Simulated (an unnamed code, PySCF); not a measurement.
System: trifluoromethane, CHF$_{3}$, charge 0, multiplicity 1. 
Geometry from a B3LYP-D3(BJ)/def2-TZVP (unnamed code) optimisation:
```
C
F 1 1.3402
F 1 1.3402 2 108.50
F 1 1.3402 2 108.50 3 117.69
H 1 1.0903 2 110.43 4 121.16
```
Charge 0, spin multiplicity 1.

Quantity: atomisation energy (electronic, to ground-state atoms), in eV. Valence correlation only, unless marked. UHF or UKS for open shells. No spin-orbit coupling. Non-relativistic. The coupled-cluster limit lacks core correlation, which all-electron functionals hold. CBS marks a two-point X^-3 extrapolation of the correlation energy; Hartree-Fock from the larger set.

```tsv
level	program	atomisation energy (eV)
BP86-D3(BJ)/def2-TZVPD	PySCF + dftd3	20.70
r2SCAN0-D4/def2-TZVPD	unnamed code + dftd4	19.28
```

**Question.** Estimate the value at CCSD(T)/CBS(cc-pVTZ,cc-pVQZ) as computed with the unnamed code.

**Answer.** 19.89 eV
